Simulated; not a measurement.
Gas-phase electronic energies from the program, PBE0-D4/def2-TZVP geometries. CBS: MP2 limit from def2 TZ/QZ plus the TZ coupled-cluster correction, frozen cores. This one scheme is used for every species. Functionals use def2-TZVPP. One conformer a species, not always the lowest.

Reaction (substitution at a C–C bond): `CNCC=S` + CH₃SH → `CNCSC` + `C=S`

```json
{"level": "ωB97X-V", "ΔE (kJ/mol)": "24.2", "difference from CCSD(T)/CBS": "3.4"}
{"level": "PBE0", "ΔE (kJ/mol)": "24.4", "difference from CCSD(T)/CBS": "3.6"}
{"level": "MP2/def2-TZVPP", "ΔE (kJ/mol)": "22.9", "difference from CCSD(T)/CBS": "2.1"}
{"level": "SCS-MP2/def2-TZVPP", "ΔE (kJ/mol)": "22.5", "difference from CCSD(T)/CBS": "1.7"}
{"level": "CCSD/def2-TZVPP", "ΔE (kJ/mol)": "24.5", "difference from CCSD(T)/CBS": "3.7"}
{"level": "CCSD(T)/def2-TZVPP", "ΔE (kJ/mol)": "22.7", "difference from CCSD(T)/CBS": "1.9"}
{"level": "HF/def2-QZVPP", "ΔE (kJ/mol)": "29.6", "difference from CCSD(T)/CBS": "8.8"}
{"level": "MP2/def2-QZVPP", "ΔE (kJ/mol)": "21.8", "difference from CCSD(T)/CBS": "1.0"}
{"level": "SCS-MP2/def2-QZVPP", "ΔE (kJ/mol)": "21.5", "difference from CCSD(T)/CBS": "0.7"}
{"level": "CCSD/CBS(def2)", "ΔE (kJ/mol)": "22.6", "difference from CCSD(T)/CBS": "1.8"}
{"level": "CCSD(T)/CBS", "ΔE (kJ/mol)": "20.8", "difference from CCSD(T)/CBS": "0"}
```

Largest T1 diagnostic among the species: 0.016.

In def2-TZVPP, CCSD(T) changes the Hartree–Fock value by −6.9 kJ/mol (the triples alone add −1.8 kJ/mol) and MP2 changes it by −6.8 kJ/mol.

CCSD(T)/CBS has its own doubt, a few kJ/mol and more with outer-core shells, so smaller differences from it don't rank the levels.

Wall times of runs on species here (4 to 14 atoms): PBE0-D4/def2-TZVPP single point (4 runs), 0.35 to 5.5 s each; PBE0-D4/def2-TZVP vibrational analysis (2 runs), 7.5 to 12 s each; CCSD(T)/def2-QZVPP single point (2 runs), 14 to 19 s each; CCSD(T)/def2-TZVPP single point (4 runs), 1.4 s to 5.2 min each. They ran on 2 to 4 threads of various AMD EPYC, Arm Neoverse and Intel Xeon processors. The hosts were shared with other jobs. The program was a development build.
